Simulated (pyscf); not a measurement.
Elementary routes open to •HC=N–CH₃ in the gas phase (doublet surface):
A. •H₂C–N=CH₂ (C–H broken; C–H formed)
B. hydrogen cyanide (HC≡N) + methyl (CH₃•) (C–N broken; none formed)

Optimised with ωB97X-D3(BJ)/def2-SVP in PySCF. MP2 and CC: frozen core, UHF for open shells. ΔMP2 is the change of the MP2 total energy from the triple- to the quadruple-zeta basis.

Q: Rank the routes by free-energy barrier at 298 K, lowest first, for CCSD(T)/def2-TZVPP + ΔMP2(QZVPP) energies (ideal gas, 1 atm, RRHO with modes under 100 cm⁻¹ raised to 100, one conformer, R ln 2 for chiral ones without a mode under 150 cm⁻¹).

A: B (19.4 kcal/mol), A (48.7 kcal/mol)

Route B is the fastest of these, ahead of the next by 29.2 kcal/mol. The most stable products are those of B (ΔG = -8.3 kcal/mol), so kinetics and thermodynamics agree. At 1200 K B is still the fastest. B: On the reactant side the descent ends in a point that may be a rotor saddle (no frequency run), 4.5 kcal/mol over the lowest minimum found and 21.7 kcal/mol under the saddle at ωB97X-D3(BJ)/def2-TZVP. Only these routes are compared; each barrier is that of the saddle found, and lower ones may exist. The CCSD(T) − MP2 part came from the unnamed code, without density fitting, on the same reference. A UHF reference is spin-contaminated (<S²> up to 1.00), which harms MP2 most.
